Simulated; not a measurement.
## A rate constant, worked out

An elementary step of C$_{2}$H$_{3}$Cl$_{2}$F, singlet (C₂H₃Cl₂F (FC(Cl)CCl) → C₂H₂Cl₂ (ClC=CCl) + HF; F–C, C–H broken or loosened, F–H formed or tightened). The start structure is the reactant molecule, and the electronic barrier above it is 2.950 eV by CCSD(T) at an estimated basis limit (MP2 extrapolated from triple and quadruple zeta, plus CCSD(T) − MP2 in triple zeta). Basis: def2-TZVPP and def2-QZVPP; cores frozen in the correlated methods. Extrapolation: Hartree–Fock as exp(−7.88 √X), correlation as X^−2.97. Harmonic wavenumbers at PBE0-D4/def2-TZVP, in cm⁻¹:

Start: 102, 177, 331, 388, 606, 689, 812, 910, 1007, 1127, 1226, 1290, 1324, 1368, 1455, 3087, 3101, 3162.

Saddle: 1805i, 142, 172, 222, 474, 552, 577, 729, 749, 907, 1001, 1181, 1236, 1318, 1426, 1712, 3187, 3237.

Q: Work out the transition-state-theory rate constant at 800 K from these numbers alone (harmonic vibrations; rotation, path degeneracy and anharmonicity left out), and the Wigner tunnelling factor. Use 1 cm⁻¹ = 1.2398 × 10⁻⁴ eV and k_B = 8.617 × 10⁻⁵ eV/K.

A: Zero-point energies, half the sums: start 22162/2 cm⁻¹ = 1.3739 eV; saddle, real modes only, 18822/2 cm⁻¹ = 1.1668 eV.
Barrier with zero-point energy: 2.950 + 1.1668 − 1.3739 = 2.7429 eV.
k_BT = 0.06894 eV, so the barrier is 39.79 k_BT.
Vibrational partition functions from the zero-point level, ln q = −Σ ln(1 − exp(−hν/k_BT)): start 6.622, saddle 6.868.
k = (k_BT/h) exp(ln q‡ − ln q) exp(−E0/k_BT), with log₁₀(k_BT/h in s⁻¹) = 13.22: log₁₀ k = 13.22 + (0.246 − 39.79)/2.3026 = -3.95, so k ≈ 1 × 10^(-4) s⁻¹.
Wigner factor: 1 + (hν‡/k_BT)²/24 = 1 + (3.25)²/24 = 1.44. A change of 1 kcal/mol (0.043 eV) in the barrier would change k by a factor of 1.9 at this temperature.

No T1 diagnostic of these runs exceeds 0.019.

For scale, one of the runs: CCSD(T)/def2-TZVPP, 219 basis functions, launched by `dft run in.yaml --threads 4 --pin off --events-out ev --progress --plain --max-ram 9574MiB`. Hardware: 4 CPU threads of an AMD EPYC 9R45, shared host. Wall time 28 s; peak host memory 3.4 GiB.
